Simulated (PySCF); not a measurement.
# One shape, several levels: C4H3S− (SMILES C#CC(=C)[S-])

Aim: a comparison of 5 runs (HF/6-31+G*, B3LYP/6-31G*, PBE/def2-SVP, PBE0/def2-SVP, CCSD(T)/6-311G**) of C4H3S−. The job is set up through a Python script.

The calculation is run with PySCF 2.14.0.

## 1. The structure to begin with

C4H3S−: 8 atoms, total charge -1, spin state singlet. As SMILES, `C#CC(=C)[S-]`. Geometry: relaxed at GFN2-xTB.

Bond lengths: C1–C2 1.203 Å, C2–C3 1.419 Å, C3–C4 1.349 Å, C3–S5 1.723 Å, C1–H6 1.051 Å, C4–H7 1.078 Å, C4–H8 1.082 Å. Angles: C1–C2–C3 175.2°, C2–C3–C4 120.0°, C2–C3–S5 114.4°, C4–C3–S5 125.6°, C2–C1–H6 179.4°, C3–C4–H7 121.2°, C3–C4–H8 121.5°, H7–C4–H8 117.3°.

## 2. Energy and gradient at HF/6-31+G(d) (spherical functions) (run 1)

File mol.xyz:

```xyz
8
C4H3S
C     -0.647860     1.727610     1.025760
C     -0.231630     0.833510     0.336590
C      0.291770    -0.138420    -0.554320
C      0.227850    -1.448490    -0.236930
S      0.973880     0.512700    -1.995880
H     -1.016280     2.501220     1.634270
H      0.617970    -2.202990    -0.900810
H     -0.215690    -1.785140     0.691330
```

File run.py:

```python
from pyscf import gto

mol = gto.M(
    atom='mol.xyz',
    basis='6-31+g*',
    charge=-1,
    max_memory=1860,
    verbose=4,
)

mf = mol.RHF()
mf.conv_tol = 1e-10
mf.kernel()
if not mf.converged:
    mf = mf.newton().run(mf.mo_coeff, mf.mo_occ)

energy = mf.e_tot
print('E = %.10f Eh' % energy)
grad = mf.nuc_grad_method().kernel()
dip = mf.dip_moment()
pop, q = mf.mulliken_pop()
```

Run with:

```bash
$ OMP_NUM_THREADS=1 python run.py
```

Standard output:

```text
PySCF version 2.14.0

[... 70 lines left out ...]
converged SCF energy = -550.667763250626
[... 13 lines left out ...]
WARN: System has nonzero charge -1; the dipole moment is origin-dependent.
[... 2 lines left out ...]
Dipole moment(X, Y, Z, Debye): -3.57151, -1.77930,  7.29837
[... 109 lines left out ...]
charge of    7H =      0.16849
```

It took 16 s on 1 thread of Intel Xeon at 2.70GHz, shared host; peak memory 0.21 GiB.

## 3. Energy and forces at B3LYP/6-31G(d) (Cartesian functions) (run 2)

File run.py:

```python
import pyscf.grad
from pyscf import gto, dft

mol = gto.M(
    atom='''
C     -1.224278     3.264710     1.938405
C     -0.437717     1.575106     0.636063
C      0.551365    -0.261576    -1.047513
C      0.430574    -2.737249    -0.447733
S      1.840366     0.968863    -3.771667
H     -1.920491     4.726621     3.088323
H      1.167794    -4.163048    -1.702284
H     -0.407595    -3.373426     1.306424
''',
    max_memory=1860,
    unit='bohr',
    cart=True,
    basis='6-31g*',
    charge=-1,
    verbose=3,
)

mf = dft.RKS(mol, xc='b3lyp')
mf.conv_tol = 1e-10
mf.grids.level = 5
mf.kernel()
if not mf.converged:
    mf = mf.newton().run(mf.mo_coeff, mf.mo_occ)

etot = mf.e_tot
print(f'total energy: {etot:.8f} hartree')
grad = mf.Gradients().kernel()
dip = mf.dip_moment()
pop, q = mf.mulliken_pop()
```

Run with:

```bash
$ OMP_NUM_THREADS=1 python run.py
```

Standard output:

```text
converged SCF energy = -552.359490232975
total energy: -552.35949023 hartree
--------------- RKS gradients ---------------
         x                y                z
0 C     0.0063918258    -0.0083715676    -0.0113669363
1 C    -0.0019720131     0.0060377563     0.0029947516
2 C    -0.0028018686     0.0048781457     0.0047312864
[... 4 lines of this table left out ...]
7 H     0.0023595765     0.0014875068    -0.0047869617
----------------------------------------------

WARN: System has nonzero charge -1; the dipole moment is origin-dependent.
[... 2 lines left out ...]
Dipole moment(X, Y, Z, Debye): -3.15841, -1.67204,  6.46909
[... 94 lines left out ...]
charge of    7H =      0.06620
```

It took 33 s on 1 thread of Intel Xeon at 2.70GHz, shared host; peak memory 0.83 GiB.

Run 3 isn't shown in full; the table further down has it.

## 4. Energy and gradient at PBE0/def2-SVP (run 4)

File job.py:

```python
# C#CC(=C)[S-]
from pyscf import gto, dft

mol = gto.Mole()
mol.atom = [
    ('C', (-0.647860, 1.727610, 1.025760)),
    ('C', (-0.231630, 0.833510, 0.336590)),
    ('C', (0.291770, -0.138420, -0.554320)),
    ('C', (0.227850, -1.448490, -0.236930)),
    ('S', (0.973880, 0.512700, -1.995880)),
    ('H', (-1.016280, 2.501220, 1.634270)),
    ('H', (0.617970, -2.202990, -0.900810)),
    ('H', (-0.215690, -1.785140, 0.691330)),
]
mol.max_memory = 1860
mol.verbose = 4
mol.basis = 'def2-svp'
mol.charge = -1
mol.build()

mf = dft.RKS(mol, xc='pbe0')
mf.conv_tol = 1e-10
mf.grids.level = 5
mf.kernel()
if not mf.converged:
    mf = mf.newton().run(mf.mo_coeff, mf.mo_occ)

e_final = mf.e_tot
print('Final energy', e_final)
grad = mf.nuc_grad_method().kernel()
mf.analyze()
```

Run with:

```bash
$ OMP_NUM_THREADS=1 python job.py
```

Standard output:

```text
PySCF version 2.14.0

[... 105 lines left out ...]
MO #4   energy= -10.0583875703977  occ= 2
[... 16 lines left out ...]
MO #21  energy= 0.00196642813051895 occ= 2
[... 16 lines left out ...]
MO #38  energy= 0.716917248150741  occ= 0
[... 16 lines left out ...]
MO #55  energy= 1.13039222871493   occ= 0
[... 16 lines left out ...]
MO #72  energy= 2.06132890107682   occ= 0
[... 16 lines left out ...]
MO #89  energy= 4.05684496446761   occ= 0
[... 101 lines left out ...]
WARN: System has nonzero charge -1; the dipole moment is origin-dependent.
Location of origin: [0. 0. 0.]

Dipole moment(X, Y, Z, Debye): -2.83219, -1.35722,  5.77903
```

Run time: 31 s. Hardware: 1 thread of Intel Xeon at 2.70GHz, shared host; peak memory 0.87 GiB.

## 5. The energy at CCSD(T)/6-311G(d,p) (run 5)

File job.py:

```python
from pyscf import gto, scf, cc

mol = gto.M(
    atom='''
C     -1.224278     3.264710     1.938405
C     -0.437717     1.575106     0.636063
C      0.551365    -0.261576    -1.047513
C      0.430574    -2.737249    -0.447733
S      1.840366     0.968863    -3.771667
H     -1.920491     4.726621     3.088323
H      1.167794    -4.163048    -1.702284
H     -0.407595    -3.373426     1.306424
''',
    verbose=3,
    unit='bohr',
    charge=-1,
    spin=0,
    basis='6-311g**',
    max_memory=1860,
)

mf = scf.RHF(mol)
mf.conv_tol = 1e-10
mf.kernel()
if not mf.converged:
    mf = mf.newton().run(mf.mo_coeff, mf.mo_occ)

mycc = cc.CCSD(mf, frozen=9)
mycc.kernel()
e_t = mycc.ccsd_t()
energy = mycc.e_tot + e_t
print('E = %.10f Eh' % energy)
dip = mf.dip_moment()
pop, q = mf.mulliken_pop()
```

Run with:

```bash
$ OMP_NUM_THREADS=1 python job.py
```

Standard output:

```text
converged SCF energy = -550.719080335302
E(CCSD) = -551.4256566448518  E_corr = -0.7065763095493531
CCSD(T) correction = -0.0340710609213331
E = -551.4597277058 Eh

WARN: System has nonzero charge -1; the dipole moment is origin-dependent.
Location of origin: [0. 0. 0.]

Dipole moment(X, Y, Z, Debye): -3.54787, -1.86626,  7.26500
[... 125 lines left out ...]
charge of    7H =      0.04961
```

It took 94 s on 1 thread of Intel Xeon at 2.70GHz, shared host; peak memory 0.98 GiB.

## 6. Overview of the runs

| run | level | Cartesian functions | integration grid | energy (Eh) | HOMO energy (eV) | LUMO energy (eV) | HOMO–LUMO gap (eV) | wall time |
| --- | --- | --- | --- | --- | --- | --- | --- | --- |
| 1 | HF/6-31+G* (spherical functions) | no | – | -550.667763 | -2.59 | 4.62 | 7.20 | 16 s |
| 2 | B3LYP/6-31G* (Cartesian functions) | yes | 5 | -552.359490 | 0.34 | 4.49 | 4.15 | 33 s |
| 3 | PBE/def2-SVP | no | 5 | -551.747243 | 1.22 | 3.70 | 2.48 | 36 s |
| 4 | PBE0/def2-SVP | no | 5 | -551.791138 | 0.16 | 4.46 | 4.30 | 31 s |
| 5 | CCSD(T)/6-311G** | no | – | -551.459728 | -2.49 | 7.61 | 10.10 | 94 s |

## 7. What came out

| quantity | value |
| --- | --- |
| run 5: total energy | -551.45973 Eh |
| run 5: HOMO energy (Hartree–Fock orbitals) | -2.49 eV |
| run 5: LUMO energy (Hartree–Fock orbitals) | 7.61 eV |
| run 5: HOMO–LUMO gap (to an unbound level, set by the basis) | 10.10 eV |
| run 5: correlation energy (9 core orbitals frozen) | -740.6 mEh |
| run 5: (T) correction | -34.07 mEh |
| run 5: T1 diagnostic | 0.016 |

In words: Over runs 1, 2, 3, 4 the HOMO–LUMO gap runs from 2.48 eV (PBE/def2-SVP) to 7.20 eV (HF/6-31+G*). The two ends differ in method and basis. The empty levels of an anion lie above zero and hang on the basis. Totals of different functionals can't be ranked against each other. In runs 2, 3, 4 the HOMO lies above zero, so the outermost electron may be held by the basis alone. All runs together took 3.5 min, the longest 94 s.
